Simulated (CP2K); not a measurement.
# C3H4FO− (SMILES [O-]C/C=C/F), run twice

Wanted: the energy of C3H4FO−, AM1.

The calculation is run with CP2K 2026.2.

3 further runs of the same task are left out: 3 set aside as unsound or not needed.

## 1. The structure to begin with

The species is C3H4FO− (9 atoms), meant as a singlet with charge -1. SMILES: `[O-]C/C=C/F`. The coordinates come from a GFN2-xTB relaxation. This is one conformer, not always the lowest.

Bond lengths: O1–C2 1.311 Å, C2–C3 1.529 Å, C3–C4 1.318 Å, C4–F5 1.390 Å, C2–H6 1.144 Å, C2–H7 1.140 Å, C3–H8 1.082 Å, C4–H9 1.079 Å. Some angles: O1–C2–C3 107.8°, C2–C3–C4 123.6°, C3–C4–F5 123.2°, O1–C2–H6 114.8°, O1–C2–H7 115.2°, C3–C2–H6 107.0°, C3–C2–H7 107.2°, C2–C3–H8 115.0°, C4–C3–H8 119.6°, C3–C4–H9 126.7°.

## 2. The input as first written

The input, molecule.inp:

```
&GLOBAL
 PROJECT molecule
 RUN_TYPE FREQ
 PRINT_LEVEL MEDIUM
&END GLOBAL
&FORCE_EVAL
 METHOD QS
 &DFT
  CHARGE -1
  &QS
   METHOD AM1
   EPS_DEFAULT 1.0E-10
   &SE
    &COULOMB
     CUTOFF [angstrom] 50
     RC_RANGE [angstrom] 0
    &END COULOMB
    &EXCHANGE
     CUTOFF [angstrom] 50
     RC_RANGE [angstrom] 0
    &END EXCHANGE
   &END SE
  &END QS
  # cluster boundary conditions
  &POISSON
   PERIODIC NONE
   POISSON_SOLVER ANALYTIC
  &END POISSON
  # SCF settings
  &SCF
   SCF_GUESS ATOMIC
   EPS_SCF 1.0E-06
   MAX_SCF 100
   ADDED_MOS 2
   &DIAGONALIZATION
    ALGORITHM STANDARD
   &END DIAGONALIZATION
   &MIXING
    METHOD DIRECT_P_MIXING
    ALPHA 0.4
   &END MIXING
  &END SCF
  &PRINT
   &MOMENTS
    PERIODIC F
    REFERENCE COM
    MAX_MOMENT 1
   &END MOMENTS
   &MO ON
    ENERGIES T
    OCCUPATION_NUMBERS T
    NDIGITS 6
    &EACH
     QS_SCF 0
    &END EACH
    ADD_LAST NUMERIC
   &END MO
   &HIRSHFELD OFF
   &END HIRSHFELD
  &END PRINT
 &END DFT
 # structure
 &SUBSYS
  # vacuum box
  &CELL
   ABC 10.8 11.5 11.1
   PERIODIC NONE
  &END CELL
  &COORD
   SCALED T
   O    0.45105509   0.65292174   0.59902477
   C    0.53434769   0.57569304   0.56788694
   C    0.48716806   0.51304087   0.45543829
   C    0.43725787   0.40846174   0.45741847
   F    0.37057546   0.36226435   0.36154640
   H    0.62942454   0.61333304   0.54457973
   H    0.55484213   0.50634609   0.63845360
   H    0.47489120   0.56780957   0.37709775
   H    0.44017454   0.34707826   0.53091757
  &END COORD
 &END SUBSYS
&END FORCE_EVAL
```

Started as:

```bash
$ OMP_NUM_THREADS=1 cp2k.psmp molecule.inp > molecule.out
```

Standard output:

```text
*******************************************************************************
 *   ___                                                                       *
 *  /   \                                                                      *
 * [ABORT]                                                                     *
 *  \___/                   invalid value for enumeration:FREQ                 *
 *    |                                                                        *
 *  O/|                                                                        *
 * /| |                                                                        *
 * / \                                     input/input_enumeration_types.F:215 *
 *******************************************************************************

 ===== Routine Calling Stack =====

            4 val_create_parsing
            3 section_vals_parse
            2 section_vals_parse
            1 read_input
```

Run time: 1.2 s. Hardware: 1 thread of Intel Xeon Platinum 8175M at 2.50GHz (Skylake/Cascade Lake), shared host; peak memory 0.16 GiB.

## 3. Diagnosis

The input was rejected.

The telling line is `\___/                   invalid value for enumeration:FREQ`. The fault: unknown run type.

## 4. The mended input

The input, molecule.inp:

```
&GLOBAL
  PROJECT_NAME molecule
  RUN_TYPE ENERGY
  PRINT_LEVEL MEDIUM
&END

&FORCE_EVAL
  METHOD QS
  &DFT
    CHARGE -1
    MULTIPLICITY 1
    # Quickstep
    &QS
      METHOD AM1
      EPS_DEFAULT 1.0E-10
      &SE
        &COULOMB
          CUTOFF [angstrom] 50
          RC_RANGE [angstrom] 0
        &END
        &EXCHANGE
          CUTOFF [angstrom] 50
          RC_RANGE [angstrom] 0
        &END
      &END
    &END
    &POISSON
      PERIODIC NONE
      POISSON_SOLVER ANALYTIC
    &END
    &SCF
      SCF_GUESS ATOMIC
      EPS_SCF 1.0E-06
      MAX_SCF 100
      ADDED_MOS 2
      &DIAGONALIZATION
        ALGORITHM STANDARD
      &END
      &MIXING
        METHOD DIRECT_P_MIXING
        ALPHA 0.4
      &END
    &END
    # extra output
    &PRINT
      &MOMENTS
        PERIODIC F
        REFERENCE COM
        MAX_MOMENT 1
      &END
      &MO ON
        ENERGIES T
        OCCUPATION_NUMBERS T
        NDIGITS 6
        &EACH
          QS_SCF 0
        &END
        ADD_LAST NUMERIC
      &END
      &HIRSHFELD OFF
      &END
    &END
  &END
  # structure
  &SUBSYS
    # vacuum box
    &CELL
      ABC [angstrom] 10.8 11.5 11.1
      PERIODIC NONE
    &END
    &COORD
      SCALED T
      O    0.45105509   0.65292174   0.59902477
      C    0.53434769   0.57569304   0.56788694
      C    0.48716806   0.51304087   0.45543829
      C    0.43725787   0.40846174   0.45741847
      F    0.37057546   0.36226435   0.36154640
      H    0.62942454   0.61333304   0.54457973
      H    0.55484213   0.50634609   0.63845360
      H    0.47489120   0.56780957   0.37709775
      H    0.44017454   0.34707826   0.53091757
    &END
  &END
&END
```

Started as:

```bash
$ OMP_NUM_THREADS=1 cp2k.psmp -i molecule.inp > molecule.out 2>&1
```

Standard output:

```text
CP2K| version string:                                       CP2K version 2026.2
[...]
 GLOBAL| Method name                                                        CP2K
[...]
 GLOBAL| Run type                                                         ENERGY
[...]
                             - Atoms:                                          9
[...]
                             - Spherical basis functions:                     24
[...]
 Number of electrons:                                                         30
[...]
     1 P_Mix/Diag. 0.40E+00    0.0     0.67482984       -38.9476189901 -3.89E+01
[...]
    16 DIIS/Diag.  0.66E-07    0.0     0.00000014       -45.7308632338 -3.12E-12
  *** SCF run converged in    16 steps ***
  Core-core repulsion energy [eV]:                           2056.86433452768915
  Core Hamiltonian energy [eV]:                             -2063.21321681692052
  Two-electron integral energy [eV]:                        -2476.10238251283272
  Electronic energy [eV]:                                   -3301.26440807333665
  Total energy [eV]:                                        -1244.40007354564796
  Atomic reference energy [eV]:                              1241.09396242325124
  Heat of formation [kcal/mol]:                               -76.24073971614079
[...]
 SE_DIPOLE| Moment [Debye]         -0.20422347       5.05050825       3.52934608
 SE_DIPOLE| Derivative [a.u.]       0.00000000       0.00000000       0.00000000
 ENERGY| Total FORCE_EVAL ( QS ) energy [hartree]            -45.730863233764673
[...]
```

Run time: 1.4 s. Hardware: 1 thread of Intel Xeon Platinum 8175M at 2.50GHz (Skylake/Cascade Lake), shared host; peak memory 0.19 GiB.

## 5. What came out

At AM1:

```
         quantity           value
     total energy    -45.73086 Eh
      HOMO energy        -2.83 eV
      LUMO energy         5.92 eV
    HOMO–LUMO gap         8.75 eV
heat of formation  -76.2 kcal/mol
```
